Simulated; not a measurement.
in.yaml

```yaml
crystal:
  periodic: [false, false, false]
  atoms:
    - {symbol: B, position_ang: [0.000000, -0.350038, 1.730287]}
    - {symbol: N, position_ang: [0.000000, 0.423569, 0.546386]}
    - {symbol: S, position_ang: [0.000000, -0.071192, -0.910810]}
    - {symbol: H, position_ang: [0.000000, 0.133189, 2.823497]}
basis:
  gaussian: {orbitals: "6-31G*"}
total_charge: 1
magnetization: {spin_polarized: false, initial_magnetization: 2}
correlation: {method: bccd_t, electrons: valence, diis_vectors: 2}
output: {forces: true}
```

```sh
$ dft run in.yaml --threads 1 --pin off --events-out ev --progress --plain --max-ram 2393MiB
```

Output:

```
478 factors; integrals over basis functions are off by at most 6.0e-4 eV
mean field evaluation 1: about -12971.2912 eV, gradient 4.2e1 eV
mean field evaluation 2: about -12971.3624 eV, gradient 4.2e1 eV
mean field evaluation 4: about -12975.5181 eV, gradient 5.6e0 eV
mean field evaluation 8: about -12975.6565 eV, gradient 1.1e0 eV
mean field evaluation 16: about -12971.2954 eV, gradient 4.2e1 eV
mean field evaluation 32: about -12973.5470 eV, gradient 3.1e-3 eV
mean field evaluation 64: about -12975.4679 eV, gradient 5.2e0 eV
mean field evaluation 96: about -12973.5470 eV, gradient 1.7e-3 eV
mean field evaluation 128: about -12971.5316 eV, gradient 1.3e0 eV
mean field evaluation 160: about -12970.4836 eV, gradient 4.4e-4 eV
...
mean field -12975.66333615 eV, -476.8468323829 hartree, gradient 5.9e-6 eV, S^2 2.000000; 6 other end points of the search recorded, 0 dependent functions left out
...
determinant -12975.66333615 eV, -476.8468323829 hartree, with singles and doubles -12985.38315844 eV, -477.2040292637 hartree
determinant -12973.54696864 eV, -476.7690573115 hartree, with singles and doubles -12983.34763043 eV, -477.1292249890 hartree
determinant -12972.19088053 eV, -476.7192219925 hartree, with singles and doubles -12982.48083943 eV, -477.0973710076 hartree
7 core orbitals not correlated: weight in the atoms' cores, before any rotation towards them, 1.000 or more for the frozen orbitals, at most 0.000 for the correlated occupied ones
reference -12975.66333615 eV, -476.8468323829 hartree; 8, 6 occupied and 36, 38 virtual orbitals, 478 factors
second order -9.00623681 eV of doubles, -0.12745817 eV of singles
...
cycle  15  -9.68608207 eV  change   -1.0e-5 eV  update   2.8e-5
cycle  16  -9.68607675 eV  change    5.3e-6 eV  update   2.0e-5
cycle  17  -9.68608173 eV  change   -5.0e-6 eV  update   1.4e-5
cycle  18  -9.68608076 eV  change    9.8e-7 eV  update   1.0e-5
cycle  19  -9.68608471 eV  change   -4.0e-6 eV  update   6.9e-6
cycle  20  -9.68608309 eV  change    1.6e-6 eV  update   4.7e-6
cycle  21  -9.68608416 eV  change   -1.1e-6 eV  update   3.6e-6
cycle  22  -9.68608340 eV  change    7.6e-7 eV  update   2.7e-6
cycle  23  -9.68608354 eV  change   -1.5e-7 eV  update   2.1e-6
cycle  24  -9.68608245 eV  change    1.1e-6 eV  update   1.6e-6
perturbative correction -0.48274079 eV, -0.0177403968 hartree
the calculation of the forces begins
Total energy: -12985.83215939 eV, -477.2205297444 hartree
Atom 0 at     0.000000    -0.350038     1.730287 Å, force     0.000000     4.924511    -1.701888 eV/Å
Atom 1 at     0.000000     0.423569     0.546386 Å, force    -0.000000    -3.496617     3.973750 eV/Å
Atom 2 at     0.000000    -0.071192    -0.910810 Å, force     0.000000     0.007301    -2.813880 eV/Å
Atom 3 at     0.000000     0.133189     2.823497 Å, force     0.000000    -1.435195     0.542018 eV/Å
Dipole moment:    -0.000000    -0.388635     0.418881 e Å
```

Forces (eV/Å):
```
B    0.000  4.925 -1.702
N    0.000 -3.497  3.974
S    0.000  0.007 -2.814
H    0.000 -1.435  0.542
```

Ran on 1 thread of AMD EPYC 7B13, shared host: 11 s wall, 0.25 GiB peak host memory.
